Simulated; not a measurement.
A set of related cells and their volume per atom.

Cell A: RhSi (P2₁3), 8 atoms in the cell; this is a cell whose start was taken from, or built on, an entry of a structure database, and that this text hasn't matched to a measured one; spin state with PBE: run without spin, k-point mesh 8×8×8 on the run's own vectors.
```
CELL_PARAMETERS angstrom
      4.71829     0.00000     0.00000
      0.00000     4.71829     0.00000
      0.00000     0.00000     4.71829
ATOMIC_POSITIONS crystal
  Si 0.15810 0.34190 0.65810
  Si 0.34190 0.65810 0.15810
  Si 0.65810 0.15810 0.34190
  Si 0.84190 0.84190 0.84190
  Rh 0.84734 0.65266 0.34734
  Rh 0.65266 0.34734 0.84734
  Rh 0.34734 0.84734 0.65266
  Rh 0.15266 0.15266 0.15266
```

Cell B: RhSi (Pnma), 8 atoms in the cell; this is a cell whose start was taken from, or built on, an entry of a structure database, and that this text hasn't matched to a measured one; spin state with PBE: run without spin, k-point mesh 12×6×6 on the run's own vectors.
```
CELL_PARAMETERS angstrom
      0.00000    -3.10785     0.00000
     -5.58290     0.00000     0.00000
      0.00000     0.00000    -6.41846
ATOMIC_POSITIONS crystal
  Si 0.75000 0.81522 0.55658
  Si 0.25000 0.18478 0.44342
  Si 0.25000 0.68478 0.05658
  Si 0.75000 0.31522 0.94342
  Rh 0.75000 0.99731 0.20262
  Rh 0.25000 0.00269 0.79738
  Rh 0.25000 0.50269 0.70262
  Rh 0.75000 0.49731 0.29738
```

Plane-wave PAW calculations with the program, its PAW set soft_1. Each column's cells are at rest at that level. The structures are the rest points that the relaxations reached, not proven lowest. The meshes named are those of the closing points.

Values (Å³):

```
cell    PBE
----  -----
A     13.13
B     13.92
```

With PBE the value of B exceeds that of A by 0.79 Å³.
